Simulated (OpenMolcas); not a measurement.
# SiH (SMILES [SiH]), step by step

Wanted: a series of 10 runs (ROHF/6-311G, CASSCF(5,5)/6-311G, CASPT2(5,5)/6-311G, CASPT2[IPEA 0](5,5)/6-311G, SC-NEVPT2(5,5)/6-311G, PC-NEVPT2(5,5)/6-311G, MC-PDFT[tPBE](5,5)/6-311G, MRCI(5,5)/6-311G, and more) of SiH. 

Program for the calculation: OpenMolcas 26.06.

**1. The structure to begin with**

The species is SiH (2 atoms), meant as a doublet with charge 0. SMILES: `[SiH]`. Geometry: relaxed at GFN2-xTB.

Bond lengths: Si1–H2 1.517 Å.

**2. A single-point energy at ROHF/6-311G (run 1)**

Contents of geom.xyz:

```xyz
2

Si     0.000000     0.000000     0.000000
H      0.000000     0.000000     1.516560
```

Contents of step1.inp:

```
&GATEWAY
  BasLib = $CurrDir
  Coord = geom.xyz
  Basis = 6-311G
  Group = NoSym

&SEWARD

&SCF
  UHF
  Spin = 2
  PrOrbitals = 1 1

&RASSCF
  FileOrb = $Project.UnaOrb
  Spin = 2
  Nactel = 1 0 0
  Inactive = 7
  Ras2 = 1
  OutOrbitals = Canonical
  OrbListing = Nothing
```

The basis set 6-311G is read from a file made from the Basis Set Exchange's data (not shown).

On the command line:

```console
$ export MOLCAS_MEM=1860
$ pymolcas step1.inp > step1.log
```

The program printed, cut to the lines that bear on the results:

```text
--- Start Module: gateway ---
[...]
--- Stop Module: gateway /rc=_RC_ALL_IS_WELL_ ---
[...]
      Basis functions           24
[...]
--- Start Module: scf ---
[...]
       Convergence after  10 Iterations
[...]
::    Total SCF energy                               -289.4128213370
[...]
      Total spin, S                                     0.5016645154
[...]
--- Stop Module: scf /rc=_RC_ALL_IS_WELL_ ---
[...]
--- Start Module: rasscf ---
[...]
      Number of active orbitals                  1
[...]
      Spin quantum number                      0.5
[...]
      Active orbitals                            1
[...]
      Number of CSFs                             1
[...]
      Number of root(s) required                 1
[...]
      Convergence after  7 iterations
[...]
      printout of CI-coefficients larger than  0.05 for root  1
      energy=    -289.412025
      conf/sym  1     Coeff  Weight
             1  u   1.00000 1.00000
      Natural orbitals and occupation numbers for root  1
      sym 1:   1.000000
      ************************************************************************************************************************
      *                                                    Final results                                                     *
[...]
::    RASSCF root number  1 Total energy:   -289.41202528
[...]
      Total electronic charge=   15.000000
      Total            charge=   -0.000000
[...]
      Dipole Moment (debye):
      Origin of the operator (angstrom)=    0.0000    0.0000    0.0527
                   X=  2.7369E-09               Y= -4.9822E-08               Z=  4.4732E-01           Total=  4.4732E-01
      Quadrupole Moment (debye*angstrom):
[...]
--- Stop Module: rasscf /rc=_RC_ALL_IS_WELL_ ---
[...]
```

It took 5.4 s on 1 thread of Intel Xeon Platinum 8259CL at 2.50GHz (Skylake/Cascade Lake), shared host; peak memory 0.37 GiB.

**3. The energy at CASSCF(5,5)/6-311G (run 2)**

geom.xyz is that of step 2.

Contents of step2.inp:

```
* HSi CASSCF

&GATEWAY
 BASLIB = $CurrDir
 COORD = geom.xyz
 BASIS = 6-311G
 GROUP = NoSym

&SEWARD

&RASSCF
 FILEORB = $CurrDir/step1.RasOrb
 SPIN = 2
 NACTEL = 5 0 0
 INACTIVE = 5
 RAS2 = 5
 ORBLISTING = Nothing
 ORBAPPEAR = Compact
```

The basis set 6-311G is read from a file made from the Basis Set Exchange's data (not shown).

On the command line:

```console
$ export MOLCAS_MEM=1860
$ pymolcas step2.inp > step2.log
```

The program printed, cut to the lines that bear on the results:

```text
--- Start Module: gateway ---
[...]
--- Stop Module: gateway /rc=_RC_ALL_IS_WELL_ ---
--- Start Module: seward ---
[...]
      Basis functions           24
--- Stop Module: seward /rc=_RC_ALL_IS_WELL_ ---
[...]
--- Start Module: rasscf ---
[...]
      Number of active orbitals                  5
[...]
      Spin quantum number                      0.5
[...]
      Active orbitals                            5
[...]
      Number of CSFs                            75
[...]
      Number of root(s) required                 1
[...]
      Convergence after 13 iterations
[...]
      printout of CI-coefficients larger than  0.05 for root  1
      energy=    -289.443241
      conf/sym  11111     Coeff  Weight
             1  22u00  -0.98055 0.96147
            30  20u20  -0.12918 0.01669
            33  20u02  -0.05450 0.00297
            34  udu20  -0.05913 0.00350
            37  udu02   0.06725 0.00452
            41  02u02  -0.08897 0.00791
      Natural orbitals and occupation numbers for root  1
      sym 1:   1.972211   1.951752   1.000000   0.042769   0.033267
      ************************************************************************************************************************
      *                                                    Final results                                                     *
[...]
::    RASSCF root number  1 Total energy:   -289.44324113
[...]
      Total electronic charge=   15.000000
      Total            charge=   -0.000000
[...]
      Dipole Moment (debye):
      Origin of the operator (angstrom)=    0.0000    0.0000    0.0527
                   X=  4.9745E-12               Y=  1.1221E-12               Z=  4.1008E-01           Total=  4.1008E-01
      Quadrupole Moment (debye*angstrom):
[...]
--- Stop Module: rasscf /rc=_RC_ALL_IS_WELL_ ---
[...]
```

Wall time 3.6 s (1 thread of Intel Xeon Platinum 8259CL at 2.50GHz (Skylake/Cascade Lake), shared host); peak memory 0.37 GiB.

Runs 3 to 9 aren't shown in full; the table further down has their settings and results.

**4. The excited states at CASPT2(5,5)/6-311G (run 10)**

geom.xyz is that of step 3.

Contents of step10.input:

```
&gateway
baslib = $CurrDir
coord = geom.xyz
basis = 6-311G
group = NoSym
&seward
&rasscf
fileorb = $CurrDir/step2.RasOrb
spin = 2
nactel = 5 0 0
inactive = 5
ras2 = 5
ciroot = 4 4 1
orblisting = Nothing
orbappear = Compact
&caspt2
xmultistate = all
imaginary = 0.2
frozen = 5
&rassi
nrofjobiphs = 1 all
iphnames
JOBMIX
ejob
```

The basis set 6-311G is read from a file made from the Basis Set Exchange's data (not shown).

On the command line:

```console
$ export MOLCAS_MEM=1860
$ pymolcas step10.input > step10.log
```

The program printed:

```text
--- Start Module: gateway ---

                                              &GATEWAY

                       available to each process: 1.9 GB of memory, 1 thread

 Basis Set     1 Label: SI.6-311G
 Basis set is read from library:.
 basistype.tbl is not found

 Basis Set     2 Label: H.6-311G
 Basis set is read from library:.
 basistype.tbl is not found

++    Symmetry information:
      ---------------------

                    Character Table for C1

                             E
                    a        1  x, y, xy, Rz, z, xz, Ry, yz, Rx, I
--

++    Basis set information:
      ----------------------

      Basis set label: SI.6-311G.........

      Electronic valence basis set:
      ------------------
      Associated Effective Charge  14.000000 au
      Associated Actual Charge     14.000000 au
      Nuclear Model: Point charge

      Shell  nPrim  nBasis  Cartesian Spherical Contaminant
         s      12       6        X
         p       9       5        X

      Basis set label: H.6-311G.........

      Electronic valence basis set:
      ------------------
      Associated Effective Charge   1.000000 au
      Associated Actual Charge      1.000000 au
      Nuclear Model: Point charge

      Shell  nPrim  nBasis  Cartesian Spherical Contaminant
         s       5       3        X
--

++    Molecular structure info:
      -------------------------

                    ************************************************
                    **** Cartesian Coordinates / bohr, angstrom ****
                    ************************************************

     Center  Label                x              y              z                     x              y              z
        1      SI1              0.000000       0.000000       0.000000              0.000000       0.000000       0.000000
        2      H2               0.000000       0.000000       2.865883              0.000000       0.000000       1.516560
--

            Nuclear Potential Energy              4.88505628 au

--- Stop Module: gateway /rc=_RC_ALL_IS_WELL_ ---

--- Start Module: seward ---

                                              &SEWARD

                       available to each process: 1.9 GB of memory, 1 thread

               SEWARD will generate:
                  Multipole Moment integrals up to order  2
                  Kinetic Energy integrals
                  Nuclear Attraction integrals (point charge)
                  One-Electron Hamiltonian integrals
                  Velocity integrals
                  Orbital angular momentum around (  0.0000   0.0000   0.0996 )
                  Velocity quadrupole around (  0.0000   0.0000   0.0996 )
                  Two-Electron Repulsion integrals

                   Integrals are discarded if absolute value <: 1.00E-14
                   Integral cutoff threshold is set to       <: 1.00E-16

            Nuclear Potential Energy              4.88505628 au

      Basis set specifications :
      Symmetry species         a
      Basis functions           24

--- Stop Module: seward /rc=_RC_ALL_IS_WELL_ ---
--- Module seward spent 1 second ---

--- Start Module: rasscf ---

                                              &RASSCF

                       available to each process: 1.9 GB of memory, 1 thread

      Header of the ONEINT file:
      --------------------------

      OrdInt status: non-squared

      Cartesian coordinates in angstrom:
      -----------------------------------------------------
      No.  Label        X            Y            Z
      -----------------------------------------------------
       1   SI1        0.00000000   0.00000000   0.00000000
       2   H2         0.00000000   0.00000000   1.51656000
      -----------------------------------------------------
      Nuclear repulsion energy =    4.88505628

++    Wave function specifications:
      -----------------------------

      Number of closed shell electrons          10
      Number of electrons in active shells       5
      Max number of holes in RAS1 space          0
      Max nr of electrons in RAS3 space          0
      Number of inactive orbitals                5
      Number of active orbitals                  5
      Number of secondary orbitals              14
      Spin quantum number                      0.5
      State symmetry                             1
--

++    Orbital specifications:
      -----------------------

      Symmetry species                           1
                                                 a
      Frozen orbitals                            0
      Inactive orbitals                          5
      Active orbitals                            5
      RAS1 orbitals                              0
      RAS2 orbitals                              5
      RAS3 orbitals                              0
      Secondary orbitals                        14
      Deleted orbitals                           0
      Number of basis functions                 24
--

++    CI expansion specifications:
      ----------------------------

      Number of CSFs                            75
      Number of determinants                   100
      Number of root(s) required                 4
      Root chosen for geometry opt.              4
      CI roots used                              1     2     3     4
      weights                                0.250 0.250 0.250 0.250
      highest root included in the CI            4
      max. size of the explicit Hamiltonian     75
--

++    Optimization specifications:
      ----------------------------

[... 20 lines left out ...]
                                         RASSCF iterations: Energy and convergence statistics
[... 17 lines left out ...]
      Note: transformation to natural orbitals
[... 3 lines left out ...]
      energy=    -289.440164
[... 9 lines left out ...]
      printout of CI-coefficients larger than  0.05 for root  2
[... 1 line left out ...]
      conf/sym  11111     Coeff  Weight
[... 9 lines left out ...]
      energy=    -289.325010
[... 8 lines left out ...]
      printout of CI-coefficients larger than  0.05 for root  4
[... 1 line left out ...]
      conf/sym  11111     Coeff  Weight
[... 9 lines left out ...]
      Natural orbitals and occupation numbers for root  2
[... 5 lines left out ...]
      Natural orbitals and occupation numbers for root  4
[... 6 lines left out ...]
++    Final optimization conditions:
[... 13 lines left out ...]
      Final state energy(ies):
[... 3 lines left out ...]
::    RASSCF root number  2 Total energy:   -289.44016381
[... 1 line left out ...]
::    RASSCF root number  4 Total energy:   -289.32501015
[... 29 lines left out ...]
      Dipole Moment (debye):
[... 55 lines left out ...]
      Dipole Moment (debye):
[... 55 lines left out ...]
      Dipole Moment (debye):
[... 55 lines left out ...]
      Dipole Moment (debye):
[... 28 lines left out ...]
      Natural orbitals for root   2 are written to the RASORB.2 file
[... 1 line left out ...]
      Natural orbitals for root   4 are written to the RASORB.4 file
[... 1 line left out ...]
      Spin density orbitals for root   2 are written to the SPDORB.2 file
[... 1 line left out ...]
      Spin density orbitals for root   4 are written to the SPDORB.4 file
[... 57 lines left out ...]
      Imaginary shift                            0.20
[... 58 lines left out ...]
  FINAL CASPT2 RESULT:
[... 5 lines left out ...]
      Total energy:            -289.4560623696
[... 17 lines left out ...]
 Compute H0 matrices for state    2
[... 26 lines left out ...]
      Reference energy:        -289.4401638100
[... 5 lines left out ...]
      Reference weight:           0.99129
[... 40 lines left out ...]
  FINAL CASPT2 RESULT:
[... 5 lines left out ...]
      Total energy:            -289.3394642381
[... 22 lines left out ...]
 Compute H0 matrices for state    4
[... 26 lines left out ...]
      Reference energy:        -289.3250101498
[... 5 lines left out ...]
      Reference weight:           0.99136
[... 46 lines left out ...]
::    XMS-CASPT2 Root  2     Total energy:   -289.45606236
[... 1 line left out ...]
::    XMS-CASPT2 Root  4     Total energy:   -289.33945962
[... 42 lines left out ...]
        Conf  SGUGA info        Occupation    Coefficient         Weight
[... 26 lines left out ...]
        Conf  SGUGA info        Occupation    Coefficient         Weight
[... 13 lines left out ...]
                       available to each process: 1.9 GB of memory, 1 thread

      ********************************************************************************
      *                             General data section                             *
      ********************************************************************************

   Specific data for JOBIPH file JOBMIX
   -------------------------------------

   Header from SEWARD:

   CASSCF title (first line only):
       (No title given)

  STATE IRREP:                1
  SPIN MULTIPLICITY:          2
  ACTIVE ELECTRONS:           5
  MAX RAS1 HOLES:             0
  MAX RAS3 ELECTRONS:         0
  NR OF CONFIG:              75
 ###############################################################################
 ###    WARNING: EJOB used when HEFF is available, possible                  ###
 ###    extra interaction between states is ignored!                         ###
 ###############################################################################

   The following data are common to all the states:
   ------------------------------------------------
   (note: frozen counts as inactive, deleted as secondary)

      Nr of irreps: 1

                 Total     No./Irrep
      Irrep                  1
                             a

      INACTIVE       5       5
      ACTIVE         5       5
      SECONDARY     14      14
      BASIS         24      24

      RAS1           0       0
      RAS2           5       5
      RAS3           0       0

        MATRIX ELEMENTS WILL BE COMPUTED FOR THE FOLLOWING ONE-ELECTRON OPERATORS, UNLESS ZERO BY SYMMETRY.
   (Herm=Hermitian, Anti=Antihermitian, Sing=Singlet operator, Trip=Triplet operator)
     MLTPL  0   1 (HERMSING)     MLTPL  1   1 (HERMSING)     MLTPL  1   2 (HERMSING)
     MLTPL  1   3 (HERMSING)     MLTPL  2   1 (HERMSING)     MLTPL  2   2 (HERMSING)
     MLTPL  2   3 (HERMSING)     MLTPL  2   4 (HERMSING)     MLTPL  2   5 (HERMSING)
     MLTPL  2   6 (HERMSING)     VELOCITY   1 (ANTISING)     VELOCITY   2 (ANTISING)
     VELOCITY   3 (ANTISING)     ANGMOM     1 (ANTISING)     ANGMOM     2 (ANTISING)
     ANGMOM     3 (ANTISING)     MLTPV  2   1 (ANTISING)     MLTPV  2   2 (ANTISING)
     MLTPV  2   3 (ANTISING)     MLTPV  2   4 (ANTISING)     MLTPV  2   5 (ANTISING)
     MLTPV  2   6 (ANTISING)

       EIGENSTATES OF A SPIN-FREE HAMILTONIAN WILL BE COMPUTED BASED ON:

  a Hamiltonian matrix assumed to be diagonal with energies read from the wavefunction file(s).

  Nr of states:                    4

   State:        1   2   3   4
  JobIph:        1   1   1   1
 Root nr:        1   2   3   4

  HAMILTONIAN MATRIX FOR THE ORIGINAL STATES:

  Diagonal, with energies
   -289.45606237   -289.45606236   -289.33946424   -289.33945962

      OVERLAP MATRIX FOR THE ORIGINAL STATES:

  Diagonal, with elements
      1.00000000      1.00000000      1.00000000      1.00000000

::    RASSI State    1     Total energy:    -289.45606236957838
::    RASSI State    2     Total energy:    -289.45606236126935
::    RASSI State    3     Total energy:    -289.33946423808345
::    RASSI State    4     Total energy:    -289.33945961694121

      ****************************************************************************************************
      *                                         Spin-free section                                        *
      *                 Note: index according to input order, order according to energy.                 *
      ****************************************************************************************************

  SPIN-FREE ENERGIES:
  (Shifted by EMIN (a.u.) =       -289.4560623696)

 SF State       Relative EMIN(au)   Rel lowest level(eV)    D:o, cm**(-1)      Abs_M

     1             0.0000000000        0.0000000000              0.0000         1.0
     2             0.0000000083        0.0000002261              0.0018         1.0
     3             0.1165981315        3.1727967917          25590.3319         2.0
     4             0.1166027526        3.1729225394          25591.3462         2.0

++ Dipole transition strengths (spin-free states):
   -----------------------------------------------
     for osc. strength at least  1.00000000E-05

      From   To        Osc. strength     Einstein coefficients Ax, Ay, Az (sec-1)    Total A (sec-1)
     -----------------------------------------------------------------------------------------------
         1    3       1.41921559E-02  5.82376828E+06  3.75528620E+05  1.08874217E-19  6.19929690E+06
         1    4       1.41932853E-02  3.75588429E+05  5.82469327E+06  5.14906561E-19  6.20028170E+06
         2    3       1.41931662E-02  3.75555456E+05  5.82418192E+06  3.50075074E-19  6.19973737E+06
         2    4       1.41931618E-02  5.82464191E+06  3.75584953E+05  1.37218214E-18  6.20022687E+06
     -----------------------------------------------------------------------------------------------
--

++ Velocity transition strengths (spin-free states):
   -------------------------------------------------
     for osc. strength at least  1.00000000E-05

      From   To        Osc. strength     Einstein coefficients Ax, Ay, Az (sec-1)    Total A (sec-1)
     -----------------------------------------------------------------------------------------------
         1    3       6.15013418E-02  2.52371498E+07  1.62734367E+06  8.89033570E-18  2.68644934E+07
         1    4       6.15008685E-02  1.62746067E+06  2.52389555E+07  5.59646546E-19  2.68664162E+07
         2    3       6.15050021E-02  1.62744082E+06  2.52386477E+07  8.91875090E-19  2.68660885E+07
         2    4       6.15006005E-02  2.52388424E+07  1.62745281E+06  1.40022683E-17  2.68662953E+07
     -----------------------------------------------------------------------------------------------
--

++ Length and velocity gauge comparison (spin-free states):
   --------------------------------------------------------

 --------------------------------------------------
 A comparison between the dipole oscillator strengths in
 length and velocity gauge will be performed

     All dipole oscillator differences above the tolerance of   1.00000000E-01  will be printed

 Due to basis set deficiency these oscillator may be problematic

 The tolerance is defined as ABS(1-O_l/O_v)
 O_l : dipole oscillator strength in length gauge
 O_p : dipole oscillator strength in velocity gauge
 --------------------------------------------------

  Problematic transitions have been found

      From   To       Difference (%) Osc. st. (len.) Osc. st. (vel.)
     ---------------------------------------------------------------
         1    3            76.923827  1.41921559E-02  6.15013418E-02
         1    4            76.921813  1.41932853E-02  6.15008685E-02
         2    3            76.923558  1.41931662E-02  6.15050021E-02
         2    4            76.921913  1.41931618E-02  6.15006005E-02
     ---------------------------------------------------------------

 Number of problematic transitions =                     4

--

 Electric-dipole - electric-octupole not included
 Electric-dipole - magnetic-quadrupole not included

      ****************************************************************************************************
      *                                    Special properties section                                    *
      ****************************************************************************************************

--- Stop Module: rassi /rc=_RC_ALL_IS_WELL_ ---

.##################.
.# Happy landing! #.
.##################.

    Timing: Wall=4.72 User=3.73 System=0.94
```

Wall time 5.4 s (1 thread of Intel Xeon Platinum 8259CL at 2.50GHz (Skylake/Cascade Lake), shared host); peak memory 0.37 GiB.

The roots found:

| excited state | energy (eV) | strength |
| --- | --- | --- |
| 1 | 3.173 | 0.0142 |
| 2 | 3.173 | 0.0142 |

[end of part 1 of 2]
